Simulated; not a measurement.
Input file:

```yaml
crystal:
  periodic: [false, false, false]
  atoms:
    - {symbol: Ga, position_ang: [0.000000, 0.000000, 0.000000]}
    - {symbol: H, position_ang: [0.000000, 0.000000, 1.606800]}
basis:
  gaussian: {orbitals: cc-pVDZ}
magnetization: {spin_polarized: false, initial_magnetization: 2}
correlation: {active_space: {ras: {orbitals: [1, 2, 15], electrons: 4, max_holes: 3, max_particles: 3}, fixed_orbitals: true}}
accuracy: high
```

```sh
$ dft run in.yaml --threads 1 --pin off --events-out ev --progress --plain --max-ram 2393MiB
```

Roughly how long does this take on 1 thread of Arm Neoverse V2, shared host, and how much host memory?

0.87 s wall and 0.08 GiB.

```
591 factors; integrals over basis functions are off by at most 4.7e-9 eV
mean field evaluation 1: about -52346.2888 eV, gradient 5.0e0 eV
mean field evaluation 2: about -52346.2927 eV, gradient 5.0e0 eV
mean field evaluation 4: about -52346.7996 eV, gradient 1.1e0 eV
mean field evaluation 8: about -52346.8601 eV, gradient 1.0e-4 eV
mean field evaluation 16: about -52346.8689 eV, gradient 9.1e-4 eV
mean field -52346.86008342 eV, -1923.7116260894 hartree, gradient 5.6e-8 eV, S^2 2.000000; 2 other end points of the search recorded, 0 dependent functions left out
reference -52346.86008342 eV, -1923.7116260894 hartree; 17, 15 occupied and 15, 17 virtual orbitals, 591 factors
state -52348.28733483 eV, -1923.7640766114 hartree
Total energy: -52348.28733483 eV, -1923.7640766114 hartree
```
